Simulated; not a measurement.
**How the bulk modulus B0 of antifluorite Mg2Sn moves with the method**

No measured value is used here.

| level (code) | value (GPa) | cell (Å³/atom) |
|---|---|---|
| LDA | 46.8 | 24.65 |
| PBE | 40.4 | 26.38 |
| PBE+SOC | 40.7 | 26.38 |
| PBEsol | ? | 25.58 |
| B3LYP (VWN-RPA form) | 42.5 | 26.28 |
| HSE06 | ? | 25.81 |
| Hartree–Fock | 44.7 | 27.23 |

### Question
Some entries are withheld; supply them.

### Answer

- PBEsol, value (GPa): 43.7
- HSE06, value (GPa): 45.4

Each level is taken at its own relaxed cell. Cutoffs and k meshes differ between the levels. The program's density-functional and Hartree–Fock values are scalar-relativistic unless marked +SOC, with PAW data made under PBE.
